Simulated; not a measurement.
An input meant for Si(SH)H3 (SiH4S) (charge 0, singlet; atoms displaced at random, 0.03 Å in each coordinate).

```yaml
crystal:
  periodic: [false, false, false]
  atoms:
    - {symbol: Si, position_ang: [0.113116, 0.015261, -0.485239]}
    - {symbol: S, position_ang: [0.272802, 0.064994, 1.674601]}
    - {symbol: H, position_ang: [-1.080453, 0.097433, 1.845314]}
    - {symbol: H, position_ang: [1.613505, -0.019849, -0.902006]}
    - {symbol: H, position_ang: [-0.447778, 1.191095, -1.005156]}
    - {symbol: H, position_ang: [-0.512732, -1.237683, -0.992403]}
basis:
  gaussian: {orbitals: 6-31G}
magnetization: {spin_polarized: true, initial_magnetization: 3}
hamiltonian: {xc: {name: SVWN5}}
scf: {omitted_lower_state_checks: [starts]}
```

```sh
$ dft run in.yaml --threads 2 --pin off --events-out ev --progress --plain --max-ram 4352MiB
```

Output, abridged:

```
Error: a molecule whose nuclei and cores have a total charge of 34 cannot have a net charge of 0 together with 3 unpaired electrons
```

Task: What is wrong with this run?

Result: The number of unpaired electrons doesn't fit the electron count. The program refused the input.

The run behind this (6 atoms in its input) lasted 0.05 s of wall time on 2 threads of Intel Xeon at 2.5 GHz. The host was shared, so the time is rough. The program was a development build.
